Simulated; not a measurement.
Here is a job for the program.
Input:
```yaml
crystal:
  periodic: [false, false, false]
  atoms:
    - {symbol: O, position_ang: [0.01823501, 1.37628744, -0.15362689]}
    - {symbol: C, position_ang: [-0.09424939, 0.01751935, 0.32858163]}
    - {symbol: H, position_ang: [0.90144779, 1.68636386, 0.08302539]}
    - {symbol: H, position_ang: [0.02709496, 0.11753802, 1.47927146]}
    - {symbol: C, position_ang: [-1.34913492, -0.60397912, -0.20855998]}
    - {symbol: C, position_ang: [1.14128104, -0.77163573, -0.13274807]}
    - {symbol: H, position_ang: [1.12211756, -0.86007510, -1.21725121]}
    - {symbol: H, position_ang: [-2.21575065, -0.09949866, 0.29577540]}
    - {symbol: H, position_ang: [2.07674729, -0.27977663, 0.16927314]}
    - {symbol: H, position_ang: [-1.37045637, -1.65452658, 0.19827109]}
    - {symbol: H, position_ang: [1.12553881, -1.77175148, 0.29700833]}
basis:
  gaussian:
    orbitals: STO-3G
hamiltonian:
  xc: hf
total_charge: -2
magnetization: {spin_polarized: false, initial_magnetization: 1}
```

Question: Estimate the number of basis functions that HF/STO-3G returns for this input.

Answer: 27

Question: What is the computed total energy (HF/STO-3G)?

Answer: -189.096989 Ha

So small a dianion isn't bound in the gas phase. Only the minimal basis keeps its extra electrons on the molecule, so the energy depends on the basis.
